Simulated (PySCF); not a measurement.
Gas-phase reaction: CH₃OCH₃ + 3 CH₃CHO (ethanal) ⇌ 2 CH₃COOH + C₄H₁₀ (n-butane)

Energies from PySCF, thermal terms from the rigid-rotor harmonic-oscillator model, ideal gas at 1 bar. Table values come from the NASA 1993 polynomials. † marks an energy on the PBE0/def2-TZVP geometry and frequencies. MP2 freezes the core. All species are closed-shell singlets. B3LYP is the form with VWN-RPA correlation. MP2 isn't extrapolated to the basis-set limit.

Levels: a) B3LYP/def2-TZVP†; b) M06-2X/def2-TZVP†; c) BLYP/def2-TZVP†; d) MP2/def2-SVP†.

**Question.** Order the levels by the distance of their ΔH°(298 K) from the table for this reaction, closest first.

**Answer.** b (+2 kJ), d (-22 kJ), a (+39 kJ), c (+64 kJ)

The table gives -308 kJ. The order holds for this reaction alone, and for the 1993 entries, some of which have been revised since.
